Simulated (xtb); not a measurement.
**C5H9O (SMILES C=CCC(C)[O]) at GFN1-xTB**

Aim: the vertical doublet–quartet gap of C5H9O at GFN1-xTB, from 2 runs. 

The calculation is run with xtb 6.7.1.

12 further runs of the same task are left out: 12 set aside as unsound or not needed.

## (1) The molecule

The species is C5H9O (15 atoms), meant as a doublet with charge 0. As SMILES, `C=CCC(C)[O]`. The shape is that of a GFN2-xTB optimisation. This is one conformer, not always the lowest.

Bond lengths: C1–C2 1.327 Å, C2–C3 1.475 Å, C3–C4 1.624 Å, C4–C5 1.531 Å, C4–O6 1.300 Å, C1–H7 1.078 Å, C1–H8 1.076 Å, C2–H9 1.082 Å, C3–H10 1.089 Å, C3–H11 1.089 Å, C4–H12 1.117 Å, C5–H13 1.086 Å, C5–H14 1.088 Å, C5–H15 1.087 Å. Some angles: C1–C2–C3 123.7°, C2–C3–C4 112.0°, C3–C4–C5 110.1°, C3–C4–O6 107.8°, C5–C4–O6 116.6°, C1–C2–H9 120.0°, C3–C2–H9 116.3°, C2–C1–H7 121.6°, C2–C1–H8 121.9°, C2–C3–H10 112.1°.

## (2) Energy and forces at GFN1-xTB

Contents of coord:

```
$coord
     -0.041630666526     -4.263826849516     -1.079279281558  c
     -0.082902285087     -2.423233604130      0.624516689666  c
      1.757634268514     -0.330569790981      0.684250932466  c
      0.670096883792      2.197997147336     -0.673611774384  c
     -1.849418266388      2.963657481251      0.526326520231  c
      2.454999900285      3.886146186248     -0.658304992775  o
      1.365912940141     -4.325790969142     -2.551224754551  h
     -1.389251057780     -5.787153975838     -1.050914492427  h
     -1.532681270639     -2.397703404186      2.065678524090  h
      2.182425804069      0.272120561946      2.605497688850  h
      3.501568022625     -0.796689636881     -0.302091618283  h
      0.331798112962      1.472720260705     -2.627494100941  h
     -3.282133025034      1.529733297885      0.202654229605  h
     -2.466130387159      4.736126099843     -0.311634735212  h
     -1.620307871038      3.266448298199      2.545593370700  h
$end
```

Started as:

```sh
$ xtb --chrg 0 -u 1 --gfn 1 --grad -- coord > coord.out
```

The log of the run:

```text
* xtb version 6.7.1
[...]
          :  # basis functions                  42          :
[...]
          :  # electrons                        35          :
[...]
          :  Hamiltonian                  GFN1-xTB          :
[...]
          :  net charge                          0          :
          :  unpaired electrons                  1          :
[...]
   *** convergence criteria satisfied after 12 iterations ***
[...]
         ::                     SUMMARY                     ::
         :::::::::::::::::::::::::::::::::::::::::::::::::::::
         :: total energy             -20.001941829128 Eh    ::
         :: gradient norm              0.017307728915 Eh/a0 ::
         :: HOMO-LUMO gap              4.070995652404 eV    ::
         ::.................................................::
         :: SCC energy               -20.252920791677 Eh    ::
         :: -> electrostatic           0.056578166265 Eh    ::
         :: repulsion energy           0.256274301697 Eh    ::
         :: dispersion energy         -0.005295339148 Eh    ::
         :: halogen bond corr.         0.000000000000 Eh    ::
         :: add. restraining           0.000000000000 Eh    ::
         :: total charge              -0.000000000000 e     ::
         :::::::::::::::::::::::::::::::::::::::::::::::::::::
[...]
        18        1.0119           -0.4220341             -11.4841 (HOMO)
        19                         -0.2724277              -7.4131 (LUMO)
[...]
     #   Z sym  total        # sym  WBO       # sym  WBO       # sym  WBO
 ---------------------------------------------------------------------------
     1   6 c    3.983 --     2 c    1.881     7 h    0.978     8 h    0.977
     2   6 c    3.992 --     1 c    1.881     3 c    1.081     9 h    0.970
     3   6 c    3.940 --     2 c    1.081    11 h    0.974    10 h    0.965
                             4 c    0.719     6 o    0.115
     4   6 c    3.927 --     6 o    1.319     5 c    0.981    12 h    0.866
                             3 c    0.719
     5   6 c    3.991 --    13 h    0.988     4 c    0.981    15 h    0.977
                            14 h    0.974
     6   8 o    1.711 --     4 c    1.319     3 c    0.115
     7   1 h    1.002 --     1 c    0.978
     8   1 h    1.004 --     1 c    0.977
     9   1 h    1.004 --     2 c    0.970
    10   1 h    1.008 --     3 c    0.965
[...]
          | TOTAL ENERGY              -20.001941829128 Eh   |
          | GRADIENT NORM               0.017307728915 Eh/α |
          | HOMO-LUMO GAP               4.070995652404 eV   |
           -------------------------------------------------
[...]
```

Standard error:

```text
normal termination of xtb
```

Run time: 0.05 s. Hardware: 1 thread of Intel Xeon Platinum 8259CL at 2.50GHz (Skylake/Cascade Lake), shared host.

## (3) The quartet

Contents of xcontrol:

```
$chrg 0
$spin 3
$end
```

coord is that of step 2.

Started as:

```sh
$ xtb coord --input xcontrol --gfn 1 --grad --json -P 1 > coord.out 2> xtb.err
```

The log of the run:

```text
* xtb version 6.7.1
[...]
          :  # basis functions                  42          :
[...]
          :  # electrons                        35          :
[...]
          :  Hamiltonian                  GFN1-xTB          :
[...]
          :  net charge                          0          :
          :  unpaired electrons                  3          :
[...]
   *** convergence criteria satisfied after 14 iterations ***
[...]
         ::                     SUMMARY                     ::
         :::::::::::::::::::::::::::::::::::::::::::::::::::::
         :: total energy             -19.808681151969 Eh    ::
         :: gradient norm              0.271801642508 Eh/a0 ::
         :: HOMO-LUMO gap              2.442996202819 eV    ::
         ::.................................................::
         :: SCC energy               -20.059660114519 Eh    ::
         :: -> electrostatic           0.048746576391 Eh    ::
         :: repulsion energy           0.256274301697 Eh    ::
         :: dispersion energy         -0.005295339148 Eh    ::
         :: halogen bond corr.         0.000000000000 Eh    ::
         :: add. restraining           0.000000000000 Eh    ::
         :: total charge               0.000000000751 e     ::
         :::::::::::::::::::::::::::::::::::::::::::::::::::::
[...]
        19        1.0000           -0.2404821              -6.5439 (HOMO)
        20                         -0.1507036              -4.1009 (LUMO)
[...]
     #   Z sym  total        # sym  WBO       # sym  WBO       # sym  WBO
 ---------------------------------------------------------------------------
     1   6 c    3.181 --     2 c    1.064     7 h    0.975     8 h    0.974
     2   6 c    3.403 --     3 c    1.110     1 c    1.064     9 h    0.962
     3   6 c    3.946 --     2 c    1.110    10 h    0.959    11 h    0.958
                             4 c    0.725
     4   6 c    3.904 --     6 o    1.356     5 c    0.919    12 h    0.789
                             3 c    0.725
     5   6 c    3.979 --    13 h    0.983    14 h    0.975    15 h    0.965
                             4 c    0.919
     6   8 o    1.831 --     4 c    1.356    12 h    0.104
     7   1 h    1.003 --     1 c    0.975
     8   1 h    1.002 --     1 c    0.974
     9   1 h    1.003 --     2 c    0.962
    10   1 h    1.010 --     3 c    0.959
[...]
          | TOTAL ENERGY              -19.808681151969 Eh   |
          | GRADIENT NORM               0.271801642508 Eh/α |
          | HOMO-LUMO GAP               2.442996202819 eV   |
           -------------------------------------------------
[...]
```

Standard error:

```text
normal termination of xtb
```

Run time: 0.055 s. Hardware: 1 thread of Intel Xeon Platinum 8259CL at 2.50GHz (Skylake/Cascade Lake), shared host.

## (4) Results

At GFN1-xTB:

| quantity | value |
| --- | --- |
| doublet: total energy | -20.00194 Eh |
| doublet: dipole moment | 5.02 D |
| doublet: HOMO energy (partly filled) | -11.48 eV |
| doublet: LUMO energy | -7.41 eV |
| doublet: dispersion energy | -13.90 kJ/mol |
| doublet: largest force on an atom | 0.599 eV/Å |
| quartet: total energy | -19.80868 Eh |
| quartet: dipole moment | 2.67 D |
| quartet: HOMO energy (partly filled) | -6.54 eV |
| quartet: LUMO energy | -4.10 eV |
| quartet: dispersion energy | -13.90 kJ/mol |
| quartet: largest force on an atom | 9.834 eV/Å |
| vertical energy of the quartet above the doublet | 5.259 eV |

In words: The method runs without spin polarisation, so open shells lack the exchange term that lowers high spin: such gaps come out too high and can have the wrong sign. The largest force (doublet) is 0.60 eV/Å: the shape isn't a stationary point for this species at this level. At this shape the quartet lies 5.26 eV (121 kcal/mol) above the doublet. Mulliken charges (doublet) run from -0.52 on O6 to +0.30 on C4.
